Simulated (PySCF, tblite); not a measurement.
# GeH₂F₂: Lewis adducts, part 3 of 4

tblite 0.8.0 and PySCF 2.14.0. Atoms count from 0. The steps go on from the part before.

## 29. Geometry optimisation with GFN2-xTB

This step treats F2GeH4O, `O.[F][GeH2][F]`.

What the job is given:

```
{"job": {"kind": "relax", "xc": "GFN2-xTB", "basis": "xTB"}, "charge": 0, "multiplicity": 1}
F     -1.255100     1.086400    -0.063200
Ge    -0.018900    -0.089400    -0.025300
F      1.492800     0.794600    -0.056000
H     -0.082500    -0.801100     1.340600
H     -0.103700    -0.963800    -1.267100
O      1.315500    -1.525200    -0.047700
H      1.178000    -2.474300    -0.081800
H      2.302800    -1.429200    -0.024400
```

What it wrote:

```text
step      E/eV     max force
  0    -477.09825    5.355
  1    -477.44516    2.323
  2    -477.74522    2.135
  3    -478.03151    1.124
  4    -478.10206    1.137
  5    -478.24728    1.230
  6    -478.36683    1.149
  7    -478.42783    0.654
  8    -478.45072    0.288
  9    -478.45664    0.227
 10    -478.45979    0.179
 11    -478.46478    0.276
 12    -478.47018    0.286
 13    -478.47511    0.208
 14    -478.47810    0.132
 15    -478.47955    0.104
 16    -478.48056    0.100
 17    -478.48176    0.096
 18    -478.48288    0.093
 19    -478.48403    0.132
 20    -478.48547    0.147
 21    -478.48741    0.145
 22    -478.48960    0.160
 23    -478.49140    0.111
 24    -478.49234    0.105
 25    -478.49307    0.111
 26    -478.49406    0.110
 27    -478.49549    0.105
 28    -478.49742    0.132
 29    -478.49942    0.156
 30    -478.50082    0.105
 31    -478.50128    0.044
 32    -478.50066    0.177
 33    -478.50149    0.039
 34    -478.50157    0.034
 35    -478.50185    0.056
 36    -478.50238    0.122
 37    -478.50309    0.158
 38    -478.50373    0.146
 39    -478.50441    0.088
 40    -478.50515    0.072
 41    -478.50586    0.081
 42    -478.50648    0.056
 43    -478.50670    0.030
 44    -478.50680    0.026
 45    -478.50688    0.039
 46    -478.50700    0.031
 47    -478.50717    0.036
 48    -478.50728    0.021
 49    -478.50732    0.015
 50    -478.50735    0.019
 51    -478.50741    0.030
 52    -478.50753    0.052
 53    -478.50781    0.088
 54    -478.50832    0.134
 55    -478.50896    0.141
 56    -478.50982    0.064
 57    -478.51021    0.173
 58    -478.51037    0.140
 59    -478.51085    0.063
 60    -478.51125    0.105
 61    -478.51179    0.116
 62    -478.51276    0.124
 63    -478.51376    0.231
 64    -478.51514    0.226
 65    -478.51458    0.337
 66    -478.51609    0.078
 67    -478.51620    0.116
 68    -478.51648    0.033
 69    -478.51656    0.043
 70    -478.51663    0.050
 71    -478.51671    0.036
 72    -478.51679    0.026
 73    -478.51692    0.027
 74    -478.51706    0.032
 75    -478.51716    0.041
 76    -478.51723    0.047
 77    -478.51732    0.046
 78    -478.51740    0.028
 79    -478.51746    0.029
 80    -478.51752    0.025
 81    -478.51768    0.019
 82    -478.51782    0.032
 83    -478.51793    0.013
 84    -478.51796    0.057
 85    -478.51800    0.030
 86    -478.51803    0.017
 87    -478.51805    0.025
 88    -478.51808    0.025
 89    -478.51810    0.008
```

Along the way: (not every step is listed)

```csv
step,energy from step 0 (eV),largest force (eV/Å)
0,0.0000,5.3546
1,-0.3469,2.3235
2,-0.6470,2.1349
3,-0.9333,1.1235
4,-1.0038,1.1371
5,-1.1490,1.2295
6,-1.2686,1.1492
7,-1.3296,0.6540
8,-1.3525,0.2884
15,-1.3813,0.1042
22,-1.3913,0.1603
29,-1.4012,0.1564
36,-1.4041,0.1219
43,-1.4085,0.0296
50,-1.4091,0.0188
57,-1.4120,0.1734
64,-1.4169,0.2258
71,-1.4185,0.0364
78,-1.4192,0.0278
84,-1.4197,0.0574
85,-1.4197,0.0300
86,-1.4198,0.0166
87,-1.4198,0.0252
88,-1.4198,0.0246
89,-1.4198,0.0077
```

Close pairs (by a distance rule), those that changed most:

```csv
bond,before (Å),after (Å),change (Å)
Ge1–O5,1.960,2.587,+0.627
Ge1–H3,1.542,1.483,-0.059
Ge1–H4,1.521,1.485,-0.036
F0–Ge1,1.706,1.742,+0.036
O5–H7,0.992,0.961,-0.031
Ge1–F2,1.751,1.740,-0.011
O5–H6,0.960,0.960,+0.000
```

The next job starts from the end point, and lists it.

## 30. Vibrational analysis with GFN2-xTB

What the job is given:

```
{"job": {"kind": "ir", "xc": "GFN2-xTB", "basis": "xTB"}, "charge": 0, "multiplicity": 1}
F     -1.220941     1.326524    -0.092149
Ge    -0.163895    -0.056193    -0.019233
F      1.370007     0.717153    -0.298980
H     -0.227173    -0.457808     1.406493
H     -0.524743    -0.816260    -1.243300
O      1.511425    -2.021131     0.145746
H      1.795793    -2.507472    -0.631197
H      2.288466    -1.586850     0.507691
```

What it wrote:

```text
mode    cm-1     km/mol
  1      71.1     40.04
  2     104.6     11.43
  3     120.9      1.05
  4     183.5     33.74
  5     194.2     39.61
  6     299.9     97.32
  7     358.1    253.14
  8     470.8    194.49
  9     477.1    149.54
 10     481.0    140.21
 11     643.8     10.71
 12     651.7     95.50
 13     712.0     94.44
 14    1502.7    147.91
 15    2031.8     86.61
 16    2085.0    481.63
 17    3609.1     44.59
 18    3625.4     31.07
ZPE 105.409  H(298)-E 129.118  G(298)-E 21.361 kJ/mol  S 361.42 J/(mol K)
```

The strongest bands and the atoms that carry them (share of the mass-weighted mode):

```csv
cm⁻¹,km/mol,atoms
300,97.3,"H6 63 %, H7 25 %"
358,253.1,"H7 60 %, H6 19 %, O5 14 %"
471,194.5,"F0 57 %, F2 21 %, Ge1 19 %"
477,149.5,"F2 47 %, Ge1 22 %, F0 20 %"
481,140.2,"H4 39 %, H3 36 %, F2 13 %"
652,95.5,"H3 48 %, H4 48 %"
1503,147.9,"H7 48 %, H6 45 %"
2085,481.6,"H3 71 %, H4 27 %"
```

## 31. Optimising the geometry at B3LYP/6-31G*

This step treats F2GeH4O, `O.[F][GeH2][F]`.

Settings changed since step 30:

```diff
@@ -1,2 +1,2 @@
-{"job": {"kind": "ir", "xc": "GFN2-xTB", "basis": "xTB"}, "charge": 0, "multiplicity": 1}
+{"job": {"xc": "B3LYP", "basis": "6-31G*", "grid": 1, "kind": "geom"}, "charge": 0, "multiplicity": 1}
 F     -1.220941     1.326524    -0.092149
```

What it wrote:

```text
step   0  E = -2354.11567324  max force = 0.018099
step   1  E = -2354.11913493  max force = 0.009275
step   2  E = -2354.12009006  max force = 0.009014
step   3  E = -2354.12062116  max force = 0.002777
step   4  E = -2354.12095619  max force = 0.002792
step   5  E = -2354.12105160  max force = 0.001224
step   6  E = -2354.12107712  max force = 0.000802
step   7  E = -2354.12109240  max force = 0.000455
step   8  E = -2354.12109503  max force = 0.000249
optimisation converged
```

Run time: 53 s. Hardware: 1 thread of AMD EPYC, shared host.

Step by step:

```csv
step,energy from step 0 (eV),largest force component (eV/Å)
0,0.0000,0.9307
1,-0.0942,0.4769
2,-0.1202,0.4635
3,-0.1346,0.1428
4,-0.1438,0.1436
5,-0.1464,0.0629
6,-0.1470,0.0412
7,-0.1475,0.0234
8,-0.1475,0.0128
```

Close pairs (by a distance rule), those that changed most:

```csv
bond,before (Å),after (Å),change (Å)
Ge1–H4,1.485,1.538,+0.053
Ge1–H3,1.483,1.534,+0.052
Ge1–F2,1.740,1.760,+0.019
O5–H7,0.961,0.973,+0.012
O5–H6,0.960,0.970,+0.010
F0–Ge1,1.742,1.745,+0.003
```

The final coordinates are the input of the step that follows.

```csv
at the end point,value
point group (found at 0.08 Å tolerance),C1
"rotational constants (GHz, main isotopes)","10.272, 2.580, 2.138"
dipole moment (D),3.09
```

## 32. Harmonic vibrations (F2GeH4O): B3LYP/6-31G*

What the job is given:

```
{"job": {"xc": "B3LYP", "basis": "6-31G*", "grid": 2, "kind": "hessian"}, "charge": 0, "multiplicity": 1}
F     -1.115601     1.415108     0.078492
Ge    -0.179808    -0.058039     0.087850
F      1.444320     0.575425    -0.151141
H     -0.322223    -0.638504     1.500846
H     -0.629565    -0.830016    -1.164376
O      1.648515    -2.062905     0.108229
H      1.760258    -2.505190    -0.747694
H      2.224642    -1.280541     0.055825
```

What it wrote:

```text
coarse grid: 33088 points
cycle   1  E = -2353.8966660876  dE = -4.304e-01  |g| = 1.162e+00  |ddm| = 2.370e+00
cycle   2  E = -2353.4558251488  dE =  4.408e-01  |g| = 2.009e+00  |ddm| = 2.249e+00
cycle   3  E = -2354.1175740659  dE = -6.617e-01  |g| = 1.436e-01  |ddm| = 1.517e+00
cycle   4  E = -2354.1201387306  dE = -2.565e-03  |g| = 7.559e-02  |ddm| = 1.425e-01
cycle   5  E = -2354.1210666247  dE = -9.279e-04  |g| = 1.411e-02  |ddm| = 5.202e-02
cycle   6  E = -2354.1210932500  dE = -2.663e-05  |g| = 3.625e-03  |ddm| = 9.081e-03
cycle   7  E = -2354.1210948336  dE = -1.584e-06  |g| = 1.092e-03  |ddm| = 2.598e-03
final grid: 68944 points
cycle   8  E = -2354.1210331742  dE =  3.246e-07  |g| = 1.818e-03  |ddm| = 1.976e-03
cycle   9  E = -2354.1210321115  dE =  1.063e-06  |g| = 3.136e-03  |ddm| = 3.220e-03
cycle  10  E = -2354.1210337115  dE = -1.600e-06  |g| = 6.355e-05  |ddm| = 2.041e-03
cycle  11  E = -2354.1210337121  dE = -5.425e-10  |g| = 9.953e-06  |ddm| = 4.313e-05
cycle  12  E = -2354.1210337121  dE = -3.047e-11  |g| = 3.683e-06  |ddm| = 9.399e-06
converged SCF energy = -2354.1210337121

mode    cm-1
  1      99.9
  2     111.5
  3     155.8
  4     224.7
  5     275.5
  6     363.7
  7     503.8
  8     589.0
  9     688.0
 10     711.4
 11     712.4
 12     819.3
 13     850.9
 14    1712.1
 15    2163.8
 16    2199.0
 17    3694.8
 18    3814.1
ZPE 117.771  H(298)-E 138.880  G(298)-E 35.986 kJ/mol  S 345.11 J/(mol K)
```

Wall time 2.1 min (1 thread of AMD EPYC, shared host); peak memory 1.2 GiB.

Zero-point energy 117.77 kJ/mol (xTB gave 105.41).

## 33. Single point (F₂GeH₄O): wB97X-D3(BJ)/ma-def2-TZVP

Geometry: B3LYP/6-31G*.

Settings changed since step 32:

```diff
@@ -1,2 +1,2 @@
-{"job": {"xc": "B3LYP", "basis": "6-31G*", "grid": 2, "kind": "hessian"}, "charge": 0, "multiplicity": 1}
+{"job": {"kind": "sp", "xc": "wB97X", "basis": "ma-def2-TZVP", "d3": "d3bj", "grid": 2}, "charge": 0, "multiplicity": 1}
 F     -1.115601     1.415108     0.078492
```

What it wrote:

```text
coarse grid: 33088 points
cycle   1  E = -2354.3109135189  dE = -6.658e-01  |g| = 1.158e+00  |ddm| = 1.893e+00
cycle   2  E = -2354.2696027461  dE =  4.131e-02  |g| = 1.397e+00  |ddm| = 1.161e+00
cycle   3  E = -2354.5054291236  dE = -2.358e-01  |g| = 7.149e-02  |ddm| = 5.568e-01
cycle   4  E = -2354.5060325172  dE = -6.034e-04  |g| = 4.117e-02  |ddm| = 5.193e-02
cycle   5  E = -2354.5062819165  dE = -2.494e-04  |g| = 7.683e-03  |ddm| = 2.215e-02
cycle   6  E = -2354.5062949251  dE = -1.301e-05  |g| = 2.106e-03  |ddm| = 7.760e-03
cycle   7  E = -2354.5062956779  dE = -7.528e-07  |g| = 9.516e-04  |ddm| = 1.900e-03
final grid: 68944 points
cycle   8  E = -2354.5064722120  dE = -2.795e-07  |g| = 9.425e-04  |ddm| = 1.419e-03
cycle   9  E = -2354.5064722032  dE =  8.845e-09  |g| = 1.008e-03  |ddm| = 7.575e-04
cycle  10  E = -2354.5064723133  dE = -1.101e-07  |g| = 5.963e-05  |ddm| = 3.842e-04
cycle  11  E = -2354.5064723140  dE = -7.735e-10  |g| = 3.274e-05  |ddm| = 5.208e-05
converged SCF energy = -2354.5064723140
```

It took 17 s on 1 thread of AMD EPYC, shared host.

## 34. Single point (H2O): wB97X-D3(BJ)/ma-def2-TZVP

Geometry: B3LYP/6-31G*.

What the job is given:

```
{"job": {"kind": "sp", "xc": "wB97X", "basis": "ma-def2-TZVP", "d3": "d3bj", "grid": 2}, "charge": 0, "multiplicity": 1}
O      0.010293     0.396214    -0.004779
H     -0.756566    -0.195382    -0.022391
H      0.768894    -0.206151     0.002245
```

What it wrote:

```text
coarse grid: 2328 points
cycle   1  E = -76.4122477093  dE = -8.971e-02  |g| = 5.818e-01  |ddm| = 9.119e-01
cycle   2  E = -76.4141983029  dE = -1.951e-03  |g| = 6.146e-01  |ddm| = 5.124e-01
cycle   3  E = -76.4746052037  dE = -6.041e-02  |g| = 2.805e-02  |ddm| = 2.378e-01
cycle   4  E = -76.4747365368  dE = -1.313e-04  |g| = 5.560e-03  |ddm| = 1.640e-02
cycle   5  E = -76.4747456625  dE = -9.126e-06  |g| = 7.858e-04  |ddm| = 7.010e-03
final grid: 21952 points
cycle   6  E = -76.4759115744  dE = -1.213e-05  |g| = 2.160e-03  |ddm| = 7.006e-03
cycle   7  E = -76.4759116495  dE = -7.509e-08  |g| = 1.946e-03  |ddm| = 1.802e-03
cycle   8  E = -76.4759122217  dE = -5.722e-07  |g| = 1.948e-04  |ddm| = 7.685e-04
cycle   9  E = -76.4759122305  dE = -8.777e-09  |g| = 2.570e-05  |ddm| = 1.976e-04
converged SCF energy = -76.4759122305
```

Wall time 0.49 s (1 thread of AMD EPYC, shared host).

## 35. Single point (F2GeH4O): wB97X-D3(BJ)/ma-def2-TZVP in methanol

Geometry: B3LYP/6-31G*.

What the job is given:

```
{"job": {"kind": "sp", "xc": "wB97X", "basis": "ma-def2-TZVP", "d3": "d3bj", "grid": 2, "solvent": "methanol"}, "charge": 0, "multiplicity": 1}
F     -1.115601     1.415108     0.078492
Ge    -0.179808    -0.058039     0.087850
F      1.444320     0.575425    -0.151141
H     -0.322223    -0.638504     1.500846
H     -0.629565    -0.830016    -1.164376
O      1.648515    -2.062905     0.108229
H      1.760258    -2.505190    -0.747694
H      2.224642    -1.280541     0.055825
```

What it wrote:

```text
final grid: 68944 points
cycle   1  E = -2354.5194030826  dE = -1.261e-03  |g| = 2.341e-02  |ddm| = 1.345e-01
cycle   2  E = -2354.5195043911  dE = -1.013e-04  |g| = 2.170e-02  |ddm| = 3.840e-02
cycle   3  E = -2354.5195735046  dE = -6.911e-05  |g| = 3.966e-03  |ddm| = 1.158e-02
cycle   4  E = -2354.5195811273  dE = -7.623e-06  |g| = 1.441e-03  |ddm| = 9.969e-03
cycle   5  E = -2354.5195817057  dE = -5.784e-07  |g| = 6.251e-04  |ddm| = 2.613e-03
cycle   6  E = -2354.5195817701  dE = -6.438e-08  |g| = 8.496e-05  |ddm| = 5.073e-04
cycle   7  E = -2354.5195817735  dE = -3.368e-09  |g| = 4.795e-05  |ddm| = 1.867e-04
converged SCF energy = -2354.5195817735
```

Run time: 13 s. Hardware: 1 thread of AMD EPYC, shared host; peak memory 0.71 GiB.

## 36. Single point (H2O): wB97X-D3(BJ)/ma-def2-TZVP in methanol

Geometry: B3LYP/6-31G*.

What the job is given:

```
{"job": {"kind": "sp", "xc": "wB97X", "basis": "ma-def2-TZVP", "d3": "d3bj", "grid": 2, "solvent": "methanol"}, "charge": 0, "multiplicity": 1}
O      0.010293     0.396214    -0.004779
H     -0.756566    -0.195382    -0.022391
H      0.768894    -0.206151     0.002245
```

What it wrote:

```text
final grid: 21952 points
cycle   1  E = -76.4865114050  dE = -1.005e-03  |g| = 2.249e-02  |ddm| = 6.629e-02
cycle   2  E = -76.4865997257  dE = -8.832e-05  |g| = 2.026e-02  |ddm| = 2.442e-02
cycle   3  E = -76.4866675422  dE = -6.782e-05  |g| = 3.261e-03  |ddm| = 9.085e-03
cycle   4  E = -76.4866745603  dE = -7.018e-06  |g| = 6.159e-04  |ddm| = 6.328e-03
cycle   5  E = -76.4866749195  dE = -3.591e-07  |g| = 9.170e-05  |ddm| = 1.512e-03
cycle   6  E = -76.4866749277  dE = -8.207e-09  |g| = 9.827e-06  |ddm| = 2.841e-04
converged SCF energy = -76.4866749277
```

It took 0.53 s on 1 thread of AMD EPYC, shared host.

## 37. Geometry optimisation with GFN2-xTB

This step treats CH₅F₂Ge−, `[CH3][GeH2-]([F])[F]`.

What the job is given:

```
{"job": {"kind": "relax", "xc": "GFN2-xTB", "basis": "xTB"}, "charge": -1, "multiplicity": 1}
F     -1.255100     1.086400    -0.063200
Ge    -0.018900    -0.089400    -0.025300
F      1.492800     0.794600    -0.056000
H     -0.082500    -0.801100     1.340600
H     -0.103700    -0.963800    -1.267100
C      1.365700    -1.578800    -0.049100
H      2.451000    -1.291900     0.173000
H      1.252900    -2.433500     0.681800
H      1.525000    -2.148900    -1.012500
```

What it wrote:

```text
step      E/eV     max force
  0    -442.71736    5.057
  1    -443.57915    3.478
  2    -444.54644    1.807
  3    -444.87944    1.110
  4    -445.00699    1.397
  5    -445.15107    1.224
  6    -445.26707    0.698
  7    -445.32002    0.556
  8    -445.34495    0.443
  9    -445.35751    0.360
 10    -445.36427    0.189
 11    -445.36879    0.159
 12    -445.37184    0.176
 13    -445.37467    0.187
 14    -445.37639    0.117
 15    -445.37707    0.067
 16    -445.37745    0.062
 17    -445.37789    0.086
 18    -445.37849    0.104
 19    -445.37899    0.069
 20    -445.37926    0.055
 21    -445.37946    0.061
 22    -445.37979    0.073
 23    -445.38045    0.119
 24    -445.38153    0.142
 25    -445.38280    0.124
 26    -445.38376    0.093
 27    -445.38422    0.062
 28    -445.38455    0.063
 29    -445.38496    0.060
 30    -445.38532    0.057
 31    -445.38564    0.060
 32    -445.38599    0.067
 33    -445.38648    0.090
 34    -445.38711    0.094
 35    -445.38776    0.097
 36    -445.38828    0.077
 37    -445.38868    0.056
 38    -445.38910    0.054
 39    -445.38964    0.074
 40    -445.39037    0.111
 41    -445.39133    0.139
 42    -445.39239    0.134
 43    -445.39326    0.092
 44    -445.39383    0.070
 45    -445.39439    0.080
 46    -445.39535    0.127
 47    -445.39706    0.223
 48    -445.39999    0.390
 49    -445.40078    0.367
 50    -445.40596    0.149
 51    -445.40724    0.081
 52    -445.40819    0.108
 53    -445.40969    0.123
 54    -445.41136    0.131
 55    -445.41266    0.087
 56    -445.41315    0.036
 57    -445.41327    0.037
 58    -445.41335    0.031
 59    -445.41342    0.031
 60    -445.41361    0.052
 61    -445.41389    0.063
 62    -445.41413    0.046
 63    -445.41429    0.032
 64    -445.41440    0.032
 65    -445.41454    0.044
 66    -445.41477    0.062
 67    -445.41504    0.062
 68    -445.41526    0.040
 69    -445.41536    0.021
 70    -445.41540    0.017
 71    -445.41543    0.016
 72    -445.41548    0.020
 73    -445.41554    0.021
 74    -445.41560    0.018
 75    -445.41563    0.016
 76    -445.41564    0.014
 77    -445.41566    0.011
 78    -445.41567    0.006
```

Step by step: (not every step is listed)

```csv
step,energy from step 0 (eV),largest force (eV/Å)
0,0.0000,5.0572
1,-0.8618,3.4776
2,-1.8291,1.8065
3,-2.1621,1.1098
4,-2.2896,1.3972
5,-2.4337,1.2241
6,-2.5497,0.6980
7,-2.6027,0.5559
8,-2.6276,0.4430
14,-2.6590,0.1165
20,-2.6619,0.0553
26,-2.6664,0.0925
32,-2.6686,0.0673
38,-2.6717,0.0541
44,-2.6765,0.0702
50,-2.6886,0.1490
56,-2.6958,0.0363
62,-2.6968,0.0457
68,-2.6979,0.0396
73,-2.6982,0.0206
74,-2.6982,0.0184
75,-2.6983,0.0159
76,-2.6983,0.0140
77,-2.6983,0.0114
78,-2.6983,0.0064
```

Close pairs (by a distance rule), those that changed most:

```csv
bond,before (Å),after (Å),change (Å)
F0–Ge1,1.706,1.999,+0.293
Ge1–F2,1.751,1.816,+0.065
C5–H6,1.144,1.089,-0.055
C5–H8,1.131,1.089,-0.042
C5–H7,1.130,1.091,-0.039
Ge1–H4,1.521,1.536,+0.015
Ge1–C5,2.034,2.043,+0.009
Ge1–H3,1.542,1.535,-0.006
```

The final coordinates are the input of the step that follows.

## 38. Infrared spectrum with GFN2-xTB

What the job is given:

```
{"job": {"kind": "ir", "xc": "GFN2-xTB", "basis": "xTB"}, "charge": -1, "multiplicity": 1}
F     -1.168334     1.168366    -0.029277
Ge     0.150970    -0.333639    -0.008901
F      1.339802     0.961745    -0.464170
H     -0.230458    -0.401200     1.476536
H     -0.730946    -0.875856    -1.143109
C      1.604748    -1.768701    -0.026903
H      2.399343    -1.560746     0.688157
H      1.187601    -2.742451     0.233720
H      2.074474    -1.874044    -1.003819
```

What it wrote:

```text
mode    cm-1     km/mol
  1     121.6      0.60
  2     128.2      7.16
  3     144.9      6.93
  4     236.1      1.94
  5     266.2    136.46
  6     370.5    106.79
  7     374.6     66.54
  8     479.5    139.56
  9     532.6    192.52
 10     664.3     88.85
 11     712.9    166.34
 12     895.3     59.53
 13     907.5    296.76
 14    1337.7     12.25
 15    1524.6     13.39
 16    1526.2      4.62
 17    1601.9    314.13
 18    1716.0    973.86
 19    2962.7    142.81
 20    2982.2    136.17
 21    2995.6     52.58
ZPE 134.468  H(298)-E 156.146  G(298)-E 52.862 kJ/mol  S 346.42 J/(mol K)
```

Which atoms move in the most intense modes:

```csv
cm⁻¹,km/mol,atoms
266,136.5,"F0 65 %, Ge1 16 %, F2 14 %"
480,139.6,"C5 64 %, Ge1 16 %"
533,192.5,"H3 38 %, H4 37 %"
713,166.3,"H7 40 %, C5 17 %, H6 14 %, H8 13 %"
908,296.8,"H4 48 %, H3 44 %"
1602,314.1,"H4 49 %, H3 46 %"
1716,973.9,"H3 50 %, H4 47 %"
2963,142.8,H7 86 %
```

## 39. Optimising the geometry at B3LYP/6-31G*

This step treats CH5F2Ge−, `[CH3][GeH2-]([F])[F]`.

Settings changed since step 38:

```diff
@@ -1,2 +1,2 @@
-{"job": {"kind": "ir", "xc": "GFN2-xTB", "basis": "xTB"}, "charge": -1, "multiplicity": 1}
+{"job": {"xc": "B3LYP", "basis": "6-31G*", "grid": 1, "kind": "geom"}, "charge": -1, "multiplicity": 1}
 F     -1.168334     1.168366    -0.029277
```

What it wrote:

```text
step   0  E = -2317.61171527  max force = 0.045178
step   1  E = -2317.61957408  max force = 0.014091
step   2  E = -2317.61997521  max force = 0.007356
step   3  E = -2317.62068599  max force = 0.003361
step   4  E = -2317.62075752  max force = 0.002201
step   5  E = -2317.62080932  max force = 0.000437
step   6  E = -2317.62081465  max force = 0.000285
optimisation converged
```

Run time: 41 s. Hardware: 1 thread of AMD EPYC, shared host.

Relaxation path:

```csv
step,energy from step 0 (eV),largest force component (eV/Å)
0,0.0000,2.3231
1,-0.2138,0.7246
2,-0.2248,0.3783
3,-0.2441,0.1728
4,-0.2461,0.1132
5,-0.2475,0.0225
6,-0.2476,0.0147
```

Close pairs (by a distance rule), those that changed most:

```csv
bond,before (Å),after (Å),change (Å)
F0–Ge1,1.999,1.849,-0.150
Ge1–H3,1.535,1.599,+0.064
Ge1–H4,1.536,1.597,+0.062
Ge1–C5,2.043,2.061,+0.018
C5–H7,1.091,1.102,+0.011
C5–H6,1.089,1.099,+0.010
C5–H8,1.089,1.099,+0.010
Ge1–F2,1.816,1.816,-0.000
```

The end geometry stands in the next job.

```csv
at the end point,value
point group (found at 0.08 Å tolerance),Cs
"rotational constants (GHz, main isotopes)","8.290, 3.637, 2.672"
```

(Continued in part 4 of 4.)
